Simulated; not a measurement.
Solid ammonia, treated with PBEsol (PAW).

Run with plane-wave cutoff 520 eV, 8×8×8 k mesh, Fermi–Dirac smearing 0.01 eV, scalar-relativistic PAW data made under PBE.

On both sides of the equilibrium volume: at 7.503 Å³/atom the pressure is 0.15 GPa and the direct gap at Γ 4.419 eV; at 7.809 Å³/atom they are -0.20 GPa and 4.337 eV. The fitted bulk modulus is 9.1 GPa.

**Question.** Work out the volume deformation potential of this gap and its pressure coefficient, in two ways.

**Answer.** a_V = dE_g/d ln V = (4.337 − 4.419)/ln(7.809/7.503) = -2.05 eV. Since dP = −B d ln V, dE_g/dP = −a_V/B = 225 meV/GPa. Straight from the pressures: (4.419 − 4.337)/(0.15 − (-0.20)) = 234 meV/GPa. At this level and over this range the gap at Γ widens under pressure.

Note: the cell comes from a level without a dispersion term, which matters for the spacing of layers, chains or molecules.
